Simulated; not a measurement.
Species: sum formula AlN$_{2}$H$_{4}$Cl (charge 0, singlet). SMILES: [NH2][Al]([NH2])[Cl]
Structure (B3LYP-D3(BJ)/def2-TZVP minimum search):
```xyz
8

N      1.5438    -1.2244     0.2724
Al    -0.0016    -0.3959     0.1083
N     -1.5537    -1.1808     0.3852
Cl     0.0067     1.6358    -0.4473
H      1.6689    -2.1895     0.5311
H      2.4347    -0.7815     0.1155
H     -2.4409    -0.7129     0.2931
H     -1.6867    -2.1423     0.6533
```


Property: enthalpy of formation at 298 K (from the atomisation energy, B3LYP-D3(BJ)/def2-TZVP harmonic zero-point and thermal terms from the program, and the atoms' enthalpies of formation in the G2/97 table; no spin-orbit terms, and no core term in the frozen-core levels), in eV. Cores are frozen in the correlated levels unless marked. UHF or UKS for open shells. No spin-orbit coupling. No relativistic terms. The coupled-cluster limit lacks core correlation, which all-electron functionals hold. Basis-set limits of correlation are two-point, X^-3; Hartree-Fock from the larger set.

| level | program | enthalpy of formation at 298 K (eV) | minus last row |
|---|---|---|---|
| HF/aug-cc-pV(T+d)Z | unnamed code | 4.80 | 8.89 |
| PBE-D4/def2-TZVPD | unnamed code + dftd4 | -4.30 | -0.21 |
| B97M-V/def2-TZVPD | unnamed code | -4.03 | 0.06 |
| wB97X-V/def2-TZVPD | unnamed code | -4.07 | 0.02 |
| CCSD/CBS(aug-cc-pV(T+d)Z,aug-cc-pV(Q+d)Z) | unnamed code | -3.57 | 0.52 |
| CCSD/CBS(cc-pV(T+d)Z,cc-pV(Q+d)Z) | unnamed code | -3.54 | 0.55 |
| CCSD(T)/CBS(aug-cc-pV(T+d)Z,aug-cc-pV(Q+d)Z) | unnamed code | -4.09 | 0.00 |
